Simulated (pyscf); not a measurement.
F–Mo(F)(F)(F)(F)–O–SiH₃ + hydrogen (H₂) → F–MoH(F)(F)(F)–F + silanol (HO–SiH₃), a four-centre exchange (singlet surface; Mo–O, H–H broken, H–Mo, H–O formed). Structures and frequencies: ωB97X-D3(BJ)/def2-SVP in PySCF. Energies in kcal/mol from the separated reactants.

Small-basis levels: PySCF, no dispersion term, spherical d functions. Cost: rough CPU time at the saddle relative to B3LYP/6-31G*+LANL2DZ, from one job on a shared machine.

```csv
level,barrier,reaction energy,cost
MP2/6-31G*+LANL2DZ,65.1,+53.9,0.2
SVWN5/6-31G*+LANL2DZ,29.9,+32.6,1
PBE/6-31G*+LANL2DZ,43.3,+30.4,2
B3LYP/6-31G*+LANL2DZ,50.4,+28.7,1
M06-2X/6-31G*+LANL2DZ,43.8,+23.0,3
PBE/def2-SVP,39.3,+35.0,2
B3LYP/def2-SVP,45.9,+33.1,1
ωB97M-D3(BJ)/def2-TZVP,43.8,+24.9,–
```

Against the last row the barrier runs from -13.9 (SVWN5/6-31G*+LANL2DZ) to +21.3 kcal/mol (MP2/6-31G*+LANL2DZ). At SVWN5/6-31G*+LANL2DZ this geometry lies under one side, so the entry may be no barrier of that level: it is a single point on another level's saddle. ωB97M-D3(BJ)/def2-TZVP has limits of its own. On the product side the descent ends in an adduct with a Mo–O contact, 14.1 kcal/mol under the separated species and 30.2 kcal/mol under the saddle at ωB97X-D3(BJ)/def2-TZVP. What is counted as broken (Mo–O) persists as a longer contact in the product adduct; parting that adduct is a step of its own. At the saddle there is also a short H–Mo contact that neither side keeps. One saddle was located; it need not be the lowest between these sides. In the def2 sets elements past Kr carry core potentials, without spin-orbit coupling.
